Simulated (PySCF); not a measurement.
Delta-SCF ions had no search for a lower state. Excitations are Tamm–Dancoff values on a coarser integration grid. The basis has no diffuse functions, so Rydberg states are missing or too high.

Cartesian coordinates (Å):
SMILES: c1ccncc1
```xyz
11

C     -0.0762     1.1845     0.0229
C      1.1561     0.5537     0.0684
C      1.1894    -0.8330     0.0389
N      0.1025    -1.5939    -0.0308
C     -1.0731    -0.9764    -0.0739
C     -1.2176     0.4032    -0.0499
H     -0.1458     2.2663     0.0438
H      2.0769     1.1216     0.1258
H      2.1401    -1.3586     0.0732
H     -1.9486    -1.6177    -0.1307
H     -2.2037     0.8504    -0.0877
```
Charge 0, multiplicity 1.

Problem. Predict the S1 excitation (TDA), T1 excitation (TDA), hole reorganisation energy (four-point), total energy, vertical ionisation energy (Delta-SCF), LUMO, dipole moment and HOMO from PySCF with PBE0-D3(BJ)/def2-TZVP.

Solution. 
The S1 excitation (TDA) is 4.93 eV and the T1 excitation (TDA) is 4.16 eV. The hole reorganisation energy (four-point) is 0.969 eV, the total energy comes out as -6750.72 eV and the vertical ionisation energy (Delta-SCF) is 9.47 eV. The LUMO is -0.81 eV. The dipole moment comes out as 2.22 D and the HOMO is -7.41 eV.
